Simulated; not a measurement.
How far each method lies from UCCSDT(Q) for GaP2H (H-bridged), triplet

Geometry: that of the GaP2H (H-bridged), singlet, kept fixed.

| atom | x (Å) | y (Å) | z (Å) |
| --- | --- | --- | --- |
| Ga | 0.0000 | -0.2636 | 2.1035 |
| P | 0.0000 | -0.4465 | -0.3414 |
| P | 0.0000 | -0.2092 | -2.2686 |
| H | 0.0000 | 0.9193 | 0.5065 |

Basis cc-pVDZ. Correlated methods freeze the noble-gas cores and the filled d shells of p-block atoms, which leaves 14 electrons in 44 orbitals. Prefix R: restricted or restricted open-shell reference; prefix U: unrestricted. No spin–orbit coupling is included, and no scalar relativity.

Full CI isn't at hand for all of this; UCCSDT(Q) serves as the reference, and is uncertain by the last step of the cluster series or more. The frozen core follows each run's orbitals, which can shift R against U totals by a few meV for light atoms and by up to 0.1 eV past Ca.

- UHF ⟨S²⟩: 2.090
- T1 diagnostic (RCCSD): 0.0465
- largest doubles amplitude (RCCSD): 0.051
- T1 diagnostic (UCCSD): 0.0323

```json
{"level": "UMP2", "E − E(UHF) (eV)": "-6.8782"}
{"level": "UCCSD", "E − E(UHF) (eV)": "-8.0359"}
{"level": "UCCSD(T)", "E − E(UHF) (eV)": "-8.4171"}
```

(1) Estimate how far UCCSDT(Q) in cc-pVDZ lies from UCCSD(T). The table doesn't fix it; the size of (T) and the diagnostics are the guide.

(1) UCCSDT(Q) in cc-pVDZ lies 2.14 kcal/mol below UCCSD(T), which is 24 % of the (T) step (-8.79 kcal/mol). T1 is raised, but (T) still catches most of what CCSD lacks. The miss exceeds 1 kcal/mol.

The other levels:

| level | E − E(UCCSDT(Q)) (kcal/mol) | wall time |
| --- | --- | --- |
| UCCSDT | 0.88 | – |

Run but not shown, since their state, orbitals or frozen core can't be matched to the reference's or they repeat it: RHF, RMP2, RCCSD, RCCSD(T), BCCD(T), RCCSDT, RCCSDT(Q).
